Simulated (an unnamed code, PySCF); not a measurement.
System: C6H12Cl (charge 0, doublet). It need not be the lowest isomer of its formula. SMILES: C[CH]CC[C@H](C)Cl
Geometry from a B3LYP-D3(BJ)/def2-TZVP (unnamed code) optimisation:
```xyz
19

C     -3.7479    -0.5303    -0.1761
C     -2.4151    -0.6652     0.4645
C     -1.1810    -0.2332    -0.2428
C      0.1044    -0.6608     0.4605
C      1.3865    -0.2606    -0.2488
C      2.6333    -0.8221     0.4052
Cl     1.5267     1.5641    -0.3085
H     -3.7440    -0.9247    -1.1982
H     -4.0570     0.5236    -0.2595
H     -4.5264    -1.0485     0.3853
H     -2.3594    -0.8655     1.5283
H     -1.1731     0.8612    -0.3601
H     -1.1862    -0.6258    -1.2692
H      0.1161    -1.7525     0.5505
H      0.1237    -0.2620     1.4786
H      1.3425    -0.5514    -1.2981
H      3.5321    -0.5024    -0.1201
H      2.7048    -0.4949     1.4432
H      2.5921    -1.9142     0.3896
```
Charge 0, spin multiplicity 2.


Quantity: enthalpy of formation at 298 K (from the atomisation energy, B3LYP-D3(BJ)/def2-TZVP harmonic zero-point and thermal terms from PySCF, and the atoms' enthalpies of formation in the G2/97 table; no spin-orbit terms, and no core term in the frozen-core levels), in kcal/mol. Cores are frozen in the correlated levels unless marked. UHF or UKS for open shells. No spin-orbit coupling. Non-relativistic. The coupled-cluster limit lacks core correlation, which all-electron functionals hold. Basis-set limits of correlation are two-point, X^-3; Hartree-Fock from the larger set. [CCSD(T)-MP2]/basis is that difference in the basis named.

```tsv
level	program	enthalpy of formation at 298 K (kcal/mol)
HF/STO-3G	unnamed code	96.2
```

Estimate the value at RI-MP2/CBS(cc-pV(T+d)Z,cc-pV(Q+d)Z)+[CCSD(T)-MP2]/cc-pV(T+d)Z as computed with the unnamed code.

-2.4 kcal/mol, so HF/STO-3G differs from it by 98.6 kcal/mol.
